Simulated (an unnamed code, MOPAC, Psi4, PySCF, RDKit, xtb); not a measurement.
Dimer: C2H2 (SMILES C#C) (first 4 atoms) with C2H2 (SMILES C#C); geometry from B3LYP-D3(BJ)/def2-TZVP, rigid monomers moved along the line of their centres of mass till C2···H7 is 4.89 Å.
(charge 0, multiplicity 1):
```xyz
8

C      0.7375    -0.1307    -0.6673
C     -0.4347     0.0978    -0.7500
H      1.7786    -0.3337    -0.5954
H     -1.4755     0.3007    -0.8253
C     -0.2625     0.0271     5.1931
C     -0.3475     0.0357     6.3876
H     -0.1872     0.0194     4.1306
H     -0.4228     0.0430     7.4475
```

```tsv
level	interaction energy (kcal/mol)	minus MP2/CBS(aug-cc-pVDZ, aug-cc-pVTZ) + ΔCCSD(T)/aug-cc-pVDZ
MMFF94	-0.12	0.11
UFF	-0.08	0.15
GFN-FF	-0.08	0.15
PM6	-0.05	0.19
PM7	-0.13	0.10
GFN1-xTB	-0.08	0.15
HF/STO-3G (no counterpoise)	-0.07	0.16
HF/3-21G (no counterpoise)	-0.19	0.04
HF/6-31G*	-0.19	0.04
HF/6-31G* (no counterpoise)	-0.21	0.02
HF/aug-cc-pVDZ	-0.21	0.02
HF/aug-cc-pVTZ	-0.21	0.02
PBE/def2-TZVPPD	-0.19	0.04
PBE-D3(BJ)/def2-TZVPPD	-0.25	-0.02
BP86/6-31G* (no counterpoise)	-0.16	0.07
r2SCAN/def2-TZVPPD	-0.19	0.04
r2SCAN-D3(BJ)/def2-TZVPPD	-0.24	-0.01
r2SCAN-D4/def2-TZVPPD	-0.24	0.00
B3LYP/3-21G (no counterpoise)	-0.16	0.07
B3LYP/6-31G*	-0.15	0.08
B3LYP/6-31G* (no counterpoise)	-0.17	0.06
B3LYP/6-311+G** (no counterpoise)	-0.19	0.04
B3LYP/def2-TZVPPD	-0.15	0.08
B3LYP-D3(BJ)/def2-TZVPPD	-0.23	0.00
B3LYP-D4/def2-TZVPPD	-0.23	0.00
PBE0/def2-TZVPPD	-0.20	0.04
PBE0-D3(BJ)/def2-TZVPPD	-0.26	-0.03
PBE0-D4/def2-TZVPPD	-0.26	-0.03
M06-2X/6-31G* (no counterpoise)	-0.20	0.04
wB97X-V/def2-TZVPPD	-0.23	0.00
wB97M-V/def2-TZVPPD	-0.24	-0.01
MP2/6-31G*	-0.18	0.05
MP2/aug-cc-pVDZ	-0.23	0.00
MP2/aug-cc-pVTZ	-0.24	-0.01
MP2/CBS(aug-cc-pVDZ, aug-cc-pVTZ)	-0.24	-0.01
SCS-MP2/aug-cc-pVDZ	-0.21	0.02
CCSD/aug-cc-pVDZ	-0.22	0.02
CCSD(T)/aug-cc-pVDZ	-0.22	0.01
MP2/CBS(aug-cc-pVDZ, aug-cc-pVTZ) + ΔCCSD(T)/aug-cc-pVDZ	-0.23	0.00
SAPT0/jun-cc-pV(D+d)Z	-0.25	-0.02
```

 The comparison column counts from a level with limits of its own.

The rows run from -0.26 (PBE0-D3(BJ)/def2-TZVPPD) to -0.05 kcal/mol (PM6). In aug-cc-pVDZ the value moves HF -0.21, MP2 -0.23, CCSD -0.22, CCSD(T) -0.22, a shift of -0.01 from HF to CCSD(T). From aug-cc-pVDZ to aug-cc-pVTZ MP2 changes by -0.01. The dispersion term adds -0.06 in PBE-D3(BJ), -0.05 in r2SCAN-D3(BJ), -0.05 in r2SCAN-D4. The 6 functionals in def2-TZVPPD without D3 or D4 span 0.09, from wB97M-V to B3LYP.

Interaction energies are E(AB) − E(A) − E(B) at the monomers' geometry in the complex; basis-set methods are counterpoise corrected. Rows marked so take none. RDKit's UFF carries no charges.

Cores are frozen in the correlated methods. CBS: X⁻³ extrapolation of the correlation energy, Hartree–Fock from the larger set. Rows in 3-21G, 6-311+G**, 6-31G*, STO-3G carry no dispersion term and start afresh at each structure (6-31G* with six Cartesian d functions). MP2/6-31G* freezes PySCF's default core. The state reached by PM6, PM7 isn't checked; PM7 holds dispersion and hydrogen-bond terms.

The values were computed with the unnamed code with Gaussian orbitals; MOPAC for PM6, PM7 (differences of heats of formation); Psi4 for SAPT; PySCF for 3-21G rows, 6-311+G** rows, 6-31G* rows, STO-3G rows, the dispersion terms; RDKit for the force fields; xtb for the GFN methods. Values without a source in brackets are computed.
